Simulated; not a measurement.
# Molecular dynamics, step by step

C₂H₃FOS (SMILES CF.O=C=S), singlet, PBE-D4/6-31G. Settings (timestep in fs, temperature in K, friction in 1/fs; T counts 24 degrees of freedom, while the starting velocities carry no drift of the centre of mass, so T starts below the set value):

```yaml
hamiltonian: {xc: pbe, dispersion: d4}
md: {n_steps: 60, timestep: 0.5, temperature: 300, ensemble: nvt_langevin, seed: 773, friction: 0.002, initial_velocities: maxwell_boltzmann}
```

Start (the SMILES describes the start alone):

C1  (-0.089, 0.027, -1.477)
F2  (-0.330, 0.939, -0.471)
H3  (0.690, 0.422, -2.133)
H4  (-1.010, -0.128, -2.043)
H5  (0.239, -0.913, -1.030)
O6  (0.471, -1.153, 1.686)
C7  (0.197, -0.220, 2.307)
S8  (-0.168, 1.028, 3.161)
(Å)

```
step  time (fs)  potential energy less the start (meV)  kinetic energy (meV)  T (K)
   0       0.00                                    0.0                 271.4    262
   4       2.00                                   29.4                 246.8    239
   8       4.00                                  -32.1                 311.8    302
  12       6.00                                  -53.0                 339.2    328
  16       8.00                                  -75.0                 349.1    338
  20      10.00                                 -128.4                 390.7    378
  24      12.00                                 -114.3                 401.4    388
  28      14.00                                  -62.8                 343.5    332
  32      16.00                                   29.3                 252.8    244
  36      18.00                                  157.8                 115.2    111
  40      20.00                                  172.3                  98.9     96
  44      22.00                                  116.7                 162.8    157
  48      24.00                                   52.9                 229.3    222
  52      26.00                                  -56.9                 337.5    326
  56      28.00                                 -108.3                 388.6    376
  60      30.00                                 -184.9                 456.8    442
```

Step 4, positions (Å) and forces (eV/Å):

```tsv
atom	x	y	z	Fx	Fy	Fz
C1	-0.101	0.016	-1.462	2.030	-0.780	-1.283
F2	-0.323	0.937	-0.475	-0.709	1.692	2.398
H3	0.699	0.447	-2.094	-0.052	-0.342	-0.320
H4	-0.981	-0.126	-2.040	-1.168	-0.349	-0.788
H5	0.266	-0.927	-1.042	-0.082	-0.263	0.101
O6	0.472	-1.162	1.686	1.006	-3.470	-2.360
C7	0.192	-0.218	2.289	-0.498	1.736	1.097
S8	-0.168	1.036	3.164	-0.527	1.776	1.153
```

Step 28, positions (Å) and forces (eV/Å):

```csv
atom,x,y,z,Fx,Fy,Fz
C1,-0.097,-0.074,-1.478,0.916,0.981,1.053
F2,-0.308,0.972,-0.411,0.203,-1.131,-0.980
H3,0.675,0.302,-2.183,-0.126,-0.116,0.385
H4,-1.014,-0.223,-2.006,-1.111,0.014,-0.432
H5,0.203,-1.017,-0.993,0.137,0.204,0.088
O6,0.481,-1.239,1.647,-0.519,1.496,0.469
C7,0.172,-0.207,2.207,0.097,0.267,0.962
S8,-0.176,1.111,3.201,0.402,-1.716,-1.544
```

Step 32, positions (Å) and forces (eV/Å):

```tsv
atom	x	y	z	Fx	Fy	Fz
C1	-0.089	-0.086	-1.484	-0.718	0.628	0.863
F2	-0.307	0.975	-0.398	0.449	-1.293	-1.386
H3	0.671	0.254	-2.227	-0.241	-0.035	0.634
H4	-1.070	-0.239	-1.986	0.312	0.233	0.159
H5	0.178	-1.028	-0.959	0.220	0.412	-0.160
O6	0.478	-1.239	1.648	-0.234	0.529	-0.076
C7	0.172	-0.216	2.194	-0.294	1.664	1.828
S8	-0.177	1.121	3.204	0.505	-2.138	-1.862
```

Last step (60):

```xyz
8
angstrom
C -0.1208 -0.1083 -1.3967
F -0.2706 0.9349 -0.3887
H 0.6537 0.2196 -2.1120
H -1.1244 -0.2427 -1.9055
H 0.2720 -1.0078 -0.8763
O 0.4432 -1.1880 1.6421
C 0.1572 -0.1581 2.2357
S -0.1678 1.1076 3.1629
```

The run took about 31 s on 4 CPU threads of an Arm Neoverse V2 (shared host).
